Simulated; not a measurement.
Diatomic AlCl, closed-shell singlet (the spin of the measured ground state).

D_e counts from the fitted minimum to each atom's lowest state at the same level, without counterpoise. The singlet is restricted.

Cores are frozen in the correlated methods. CBS: X⁻³ extrapolation of the correlation energy, Hartree–Fock from the larger set.

Codes used: the program. Each number belongs to the level named beside it.

| level | bond energy D_e (kJ/mol) |
|---|---|
| SVWN5/def2-TZVPP | [?] |
| PBE/def2-TZVPP | 507.1 |
| B3LYP/def2-TZVPP | 491.5 |
| CAM-B3LYP/def2-TZVPP | 493.7 |
| wB97X-V/def2-TZVPP | 507.0 |
| CCSD(T)/def2-TZVPP | 490.7 |
| CCSD(T)/aug-cc-pV(Q+d)Z | 505.3 |
| CCSD(T)/def2-QZVPP | 503.2 |
| CCSD(T)/CBS(aug-cc-pV(T+d)Z, aug-cc-pV(Q+d)Z) | 513.8 |

Question: Some entries are withheld; supply them.

Answer: 
- SVWN5/def2-TZVPP, bond energy D_e (kJ/mol): 565.0
